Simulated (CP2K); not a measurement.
**P4 (SMILES P12P3P1P23) at PBE/DZVP-MOLOPT-SR-GTH (core potential)**

What is the vertical singlet–triplet gap of P4 at PBE/DZVP-MOLOPT-SR-GTH (core potential)? 

The calculation is run with CP2K 2026.2.

1 further run of the same task is left out (set aside as unsound or not needed).

### Step 1. The system as given

The species is P4 (4 atoms), meant as a singlet with charge 0. As SMILES, `P12P3P1P23`. Geometry: relaxed at PBE0-D4/def2-TZVP.

Bond lengths: P1–P2 2.184 Å, P1–P3 2.184 Å, P2–P3 2.184 Å, P1–P4 2.184 Å, P2–P4 2.184 Å, P3–P4 2.184 Å. Some angles: P1–P2–P3 60.0°, P1–P2–P4 60.0°, P3–P2–P4 60.0°, P2–P1–P3 60.0°, P2–P1–P4 60.0°, P3–P1–P4 60.0°, P1–P3–P2 60.0°, P1–P3–P4 60.0°, P2–P3–P4 60.0°, P1–P4–P2 60.0°.

### Step 2. The energy at PBE/DZVP-MOLOPT-SR-GTH (core potential)

gas.inp

```
&FORCE_EVAL
  METHOD QS
  &DFT
    BASIS_SET_FILE_NAME BASIS_MOLOPT
    POTENTIAL_FILE_NAME GTH_POTENTIALS
    CHARGE 0
    MULTIPLICITY 1
    ! Quickstep
    &QS
      METHOD GPW
      EPS_DEFAULT 1.0E-10
    &END QS
    ! real-space grids
    &MGRID
      CUTOFF 400
      REL_CUTOFF 50
      NGRIDS 4
    &END MGRID
    &POISSON
      PERIODIC NONE
      POISSON_SOLVER MULTIPOLE
    &END POISSON
    ! SCF settings
    &SCF
      SCF_GUESS ATOMIC
      EPS_SCF 1.0E-06
      MAX_SCF 40
      &OT ON
        MINIMIZER CG
        PRECONDITIONER FULL_ALL
      &END OT
      &OUTER_SCF
        EPS_SCF 1.0E-06
        MAX_SCF 10
      &END OUTER_SCF
    &END SCF
    ! functional
    &XC
      &XC_FUNCTIONAL PBE
      &END XC_FUNCTIONAL
    &END XC
    &PRINT
      &MOMENTS
        PERIODIC F
        REFERENCE COM
        MAX_MOMENT 1
      &END MOMENTS
      &MO_CUBES
        NLUMO 5
        NHOMO -1
        WRITE_CUBE F
      &END MO_CUBES
      &HIRSHFELD OFF
      &END HIRSHFELD
    &END PRINT
  &END DFT
  ! structure
  &SUBSYS
    &CELL
      ABC [angstrom] 9 9.2 8.9
      PERIODIC NONE
    &END CELL
    &COORD
      P     -0.724800    -0.100000     1.119400
      P      1.294900     0.109800     0.315700
      P     -0.185000    -1.091700    -0.749800
      P     -0.385100     1.081900    -0.685200
    &END COORD
    &TOPOLOGY
      &CENTER_COORDINATES
      &END CENTER_COORDINATES
    &END TOPOLOGY
    &KIND P
      BASIS_SET DZVP-MOLOPT-SR-GTH-q5
      POTENTIAL GTH-PBE-q5
    &END KIND
  &END SUBSYS
&END FORCE_EVAL

&GLOBAL
  PROJECT gas
  RUN_TYPE ENERGY
  PRINT_LEVEL MEDIUM
&END GLOBAL
```

The run is started by

```console
$ OMP_NUM_THREADS=1 cp2k.psmp -i gas.inp -o gas.out
```

What it wrote:

```text
CP2K| version string:                                       CP2K version 2026.2
[...]
 GLOBAL| Method name                                                        CP2K
[...]
 GLOBAL| Run type                                                         ENERGY
[...]
 DFT| Spin restricted Kohn-Sham (RKS) calculation                            RKS
 DFT| Multiplicity                                                             1
[...]
 DFT| Charge                                                                   0
[...]
 FUNCTIONAL| PBE:
 QS| Method:                                                                 GPW
[...]
 QS| Density cutoff [a.u.]:                                                200.0
[...]
 QS| Relative density cutoff [a.u.]:                                        25.0
[...]
                             - Atoms:                                          4
[...]
                             - Spherical basis functions:                     52
[...]
 Number of electrons:                                                         20
[...]
     1 OT CG       0.15E+00    1.5     0.21195948       -24.9564325115 -2.50E+01
[...]
    22 OT CG       0.89E-01    1.9     0.00000093       -26.3324288551 -6.32E-11
  *** SCF run converged in    22 steps ***
[...]
  Overlap energy of the core charge distribution:               0.00000000041846
  Self energy of the core charge distribution:                -65.60343994741353
  Core Hamiltonian energy:                                     14.21222634058463
  Hartree energy:                                              31.69976259810265
  Exchange-correlation energy:                                 -6.64097784679627
  Total energy:                                               -26.33242885510407
[...]
                     Mulliken Population Analysis
 #  Atom  Element  Kind  Atomic population                           Net charge
       1     P        1          4.999912                              0.000088
       2     P        1          5.000102                             -0.000102
       3     P        1          4.999991                              0.000009
       4     P        1          4.999995                              0.000005
 # Total charge                             20.000000                 -0.000000
[...]
  Dipole moment [Debye]
    X= -0.1439620E-02 Y=  0.3822872E-04 Z=  0.3864226E-03  Total=      0.0014911
[...]
 HOMO - LUMO gap [eV] :    5.128397
 ENERGY| Total FORCE_EVAL ( QS ) energy [hartree]            -26.332428855104069
[...]
```

It took 74 s on 1 thread of Intel Xeon at 2.70GHz, shared host; peak memory 0.71 GiB.

### Step 3. The triplet at the same level

molecule.inp

```
&FORCE_EVAL
  METHOD QS
  &DFT
    BASIS_SET_FILE_NAME BASIS_MOLOPT
    POTENTIAL_FILE_NAME GTH_POTENTIALS
    CHARGE 0
    MULTIPLICITY 3
    UKS T
    &QS
      METHOD GPW
      EPS_DEFAULT 1.0E-10
    &END QS
    &MGRID
      CUTOFF 400
      REL_CUTOFF 50
      NGRIDS 4
    &END MGRID
    &POISSON
      PERIODIC NONE
      POISSON_SOLVER MULTIPOLE
    &END POISSON
    &SCF
      SCF_GUESS ATOMIC
      EPS_SCF 1.0E-06
      MAX_SCF 30
      &OT ON
        MINIMIZER DIIS
        PRECONDITIONER FULL_SINGLE_INVERSE
      &END OT
      &OUTER_SCF
        EPS_SCF 1.0E-06
        MAX_SCF 8
      &END OUTER_SCF
    &END SCF
    &XC
      &XC_FUNCTIONAL PBE
      &END XC_FUNCTIONAL
    &END XC
    &PRINT
      &MOMENTS
        PERIODIC F
        REFERENCE COM
        MAX_MOMENT 1
      &END MOMENTS
      &MO_CUBES
        NLUMO 1
        NHOMO -1
        WRITE_CUBE F
      &END MO_CUBES
      &HIRSHFELD OFF
      &END HIRSHFELD
    &END PRINT
  &END DFT
  &SUBSYS
    &CELL
      ABC [angstrom] 9 9.2 8.9
      PERIODIC NONE
    &END CELL
    &COORD
      P     -0.724800    -0.100000     1.119400
      P      1.294900     0.109800     0.315700
      P     -0.185000    -1.091700    -0.749800
      P     -0.385100     1.081900    -0.685200
    &END COORD
    &TOPOLOGY
      &CENTER_COORDINATES
      &END CENTER_COORDINATES
    &END TOPOLOGY
    &KIND P
      BASIS_SET DZVP-MOLOPT-SR-GTH-q5
      POTENTIAL GTH-PBE-q5
    &END KIND
  &END SUBSYS
&END FORCE_EVAL

&GLOBAL
  PROJECT molecule
  RUN_TYPE ENERGY
  PRINT_LEVEL MEDIUM
&END GLOBAL
```

The run is started by

```console
$ OMP_NUM_THREADS=1 cp2k.psmp molecule.inp > molecule.out
```

What it wrote:

```text
CP2K| version string:                                       CP2K version 2026.2
[...]
 GLOBAL| Method name                                                        CP2K
[...]
 GLOBAL| Run type                                                         ENERGY
[...]
 DFT| Spin unrestricted (spin-polarized) Kohn-Sham calculation               UKS
 DFT| Multiplicity                                                             3
[...]
 DFT| Charge                                                                   0
[...]
 FUNCTIONAL| PBE:
 QS| Method:                                                                 GPW
[...]
 QS| Density cutoff [a.u.]:                                                200.0
[...]
 QS| Relative density cutoff [a.u.]:                                        25.0
[...]
                             - Atoms:                                          4
[...]
                             - Spherical basis functions:                     52
[...]
 Number of electrons:                                                         11
[...]
     1 OT DIIS     0.80E-01    2.9     0.08642278       -24.9525796313 -2.50E+01
[...]
    28 OT DIIS     0.80E-01    4.4     0.00000100       -26.1614386651 -9.23E-10
  *** SCF run converged in    28 steps ***
[...]
  Overlap energy of the core charge distribution:               0.00000000041846
  Self energy of the core charge distribution:                -65.60343994741353
  Core Hamiltonian energy:                                     14.46145511677990
  Hartree energy:                                              31.64102915337809
  Exchange-correlation energy:                                 -6.66048298829958
  Total energy:                                               -26.16143866513668
[...]
                     Mulliken Population Analysis
 #  Atom  Element  Kind  Atomic population (alpha,beta) Net charge  Spin moment
       1     P        1         2.751237     2.249187    -0.000423     0.502050
       2     P        1         2.749733     2.250287    -0.000020     0.499446
       3     P        1         2.750308     2.249752    -0.000059     0.500556
       4     P        1         2.748722     2.250775     0.000503     0.497948
 # Total charge and spin       11.000000     9.000000    -0.000000     2.000000
[...]
  Dipole moment [Debye]
    X= -0.2464848E-02 Y=  0.3549943E-02 Z= -0.5144630E-02  Total=      0.0067190
[...]
 HOMO - LUMO gap [eV] :    0.356294
 ENERGY| Total FORCE_EVAL ( QS ) energy [hartree]            -26.161438665136675
[...]
```

Run time: 5.2 min. Hardware: 1 thread of Intel Xeon at 2.70GHz, shared host; peak memory 0.88 GiB.

### Step 4. Summary of results

At PBE/DZVP-MOLOPT-SR-GTH (core potential):

| quantity | value |
| --- | --- |
| singlet: total energy | -26.33243 Eh |
| singlet: dipole moment | 0.00 D |
| singlet: HOMO energy | -6.49 eV |
| singlet: LUMO energy | -1.36 eV |
| singlet: HOMO–LUMO gap | 5.13 eV |
| triplet: total energy | -26.16144 Eh |
| triplet: dipole moment | 0.01 D |
| triplet: HOMO energy (highest over α and β) | -2.00 eV |
| triplet: ⟨S²⟩ | 2.013 |
| vertical energy of the triplet above the singlet | 4.653 eV |

**Reading.** At this shape the triplet lies 4.65 eV (107 kcal/mol) above the singlet.
